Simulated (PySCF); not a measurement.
# HCl (hydrogen chloride): B2PLYP/def2-TZVPPD

Aim: the vertical ionisation energy of HCl (hydrogen chloride) at B2PLYP/def2-TZVPPD, from 2 runs. Input form: a Python script.

The calculation is run with PySCF 2.14.0.

4 further runs of the same task are left out: 4 set aside as unsound or not needed. Runs told in other sessions of the task aren't counted.

### Step 1. The system as given

HCl has 2 atoms, charge 0, and is taken as a singlet. As SMILES, `Cl`. Geometry: relaxed at PBE0-D4/def2-TZVP.

Bond lengths: Cl1–H2 1.279 Å.

### Step 2. The energy at B2PLYP/def2-TZVPPD

calc.py

```python
from pyscf import gto, dft, mp

mol = gto.M(
    atom='Cl 0.546000 -0.178500 0.280800; H -0.546000 0.178500 -0.280800',
    verbose=4,
    basis='def2-tzvppd',
    max_memory=1860,
)

mf = dft.RKS(mol, xc='0.53*HF + 0.47*B88, 0.73*LYP')
mf.conv_tol = 1e-10
mf.grids.level = 5
mf.kernel()
if not mf.converged:
    mf = mf.newton().run(mf.mo_coeff, mf.mo_occ)

pt = mp.MP2(mf, frozen=5).run()
etot = mf.e_tot + 0.27 * pt.e_corr
print('PT2 part  %.8f' % (0.27 * pt.e_corr))
print(f'total energy: {etot:.8f} hartree')
```

Launch:

```bash
$ OMP_NUM_THREADS=1 python calc.py
```

Output:

```text
PySCF version 2.14.0

[INPUT] num. atoms = 2
[INPUT] num. electrons = 18
[INPUT] charge = 0
[INPUT] spin (= nelec alpha-beta = 2S) = 0
[INPUT] symmetry False subgroup None
[INPUT] Mole.unit = angstrom
[INPUT] Symbol           X                Y                Z      unit          X                Y                Z       unit  Magmom
[INPUT]  1 Cl     0.546000000000  -0.178500000000   0.280800000000 AA    1.031790464013  -0.337316113235   0.530635095778 Bohr   0.0
[INPUT]  2 H     -0.546000000000   0.178500000000  -0.280800000000 AA   -1.031790464013   0.337316113235  -0.530635095778 Bohr   0.0

nuclear repulsion = 7.03477695309743
number of shells = 24
number of NR pGTOs = 91
number of NR cGTOs = 68
basis = def2-tzvppd
ecp = {}

[... 51 lines left out ...]
converged SCF energy = -460.622229819154
[... 1 line left out ...]
******** <class 'pyscf.mp.mp2.RMP2'> ********
nocc = 4, nmo = 63
frozen orbitals 5
E(RMP2) = -460.870240480881  E_corr = -0.248010661726573
E(SCS-RMP2) = -460.868904026257  E_corr = -0.246674207103235
E_corr(same-spin) = -0.0587752926561373
E_corr(oppo-spin) = -0.189235369070435
PT2 part  -0.06696288
total energy: -460.68919270 hartree
```

It took 3.3 s on 1 thread of Arm Neoverse V1, shared host; peak memory 0.31 GiB.

### Step 3. The doublet cation

start.xyz

```xyz
2

Cl     0.546000    -0.178500     0.280800
H     -0.546000     0.178500    -0.280800
```

run.py

```python
from pyscf import gto, dft, mp

mol = gto.Mole()
mol.atom = 'start.xyz'
mol.charge = 1
mol.basis = 'def2-tzvppd'
mol.verbose = 3
mol.spin = 1
mol.max_memory = 1860
mol.build()

mf = dft.UKS(mol)
mf.xc = '0.53*HF + 0.47*B88, 0.73*LYP'
mf.grids.level = 5
mf.conv_tol = 1e-10
mf.kernel()
if not mf.converged:
    mf = mf.newton().run(mf.mo_coeff, mf.mo_occ)

pt = mp.MP2(mf, frozen=5).run()
energy = mf.e_tot + 0.27 * pt.e_corr
print('PT2 part  %.8f' % (0.27 * pt.e_corr))
print('Final energy', energy)
```

Launch:

```bash
$ OMP_NUM_THREADS=1 python run.py
```

Output:

```text
WARN: HOMO -0.404940180846358 >= LUMO -0.40494018084636

converged SCF energy = -460.170011124819  <S^2> = 0.75623253  2S+1 = 2.0062228
E(UMP2) = -460.366590840246  E_corr = -0.196579715427384
E(SCS-UMP2) = -460.368942337017  E_corr = -0.198931212198759
PT2 part  -0.05307652
Final energy -460.22308764798396
```

Run time: 6 s. Hardware: 1 thread of Arm Neoverse V1, shared host; peak memory 0.32 GiB.

### Step 4. Outcome

Level: B2PLYP/def2-TZVPPD, 5 core orbitals frozen.

| quantity | value |
| --- | --- |
| singlet HCl: total energy | -460.68919 Eh |
| singlet HCl: dipole moment (SCF part) | 1.14 D |
| singlet HCl: HOMO energy (SCF part's orbitals) | -10.79 eV |
| singlet HCl: LUMO energy (SCF part's orbitals) | 0.68 eV |
| singlet HCl: HOMO–LUMO gap (SCF part's orbitals) | 11.47 eV |
| doublet cation: total energy | -460.22309 Eh |
| doublet cation: HOMO energy (SCF part's orbitals) (highest over α and β) | -20.77 eV |
| doublet cation: LUMO energy (SCF part's orbitals) (lowest over α and β) | -13.90 eV |
| doublet cation: ⟨S²⟩ | 0.756 |
| vertical ionisation energy (to the doublet cation) | 12.683 eV |

In words: The vertical ionisation energy comes to 12.68 eV (292 kcal/mol). −ε(HOMO) before ionisation, 10.79 eV, is 1.89 eV below this ionisation energy.
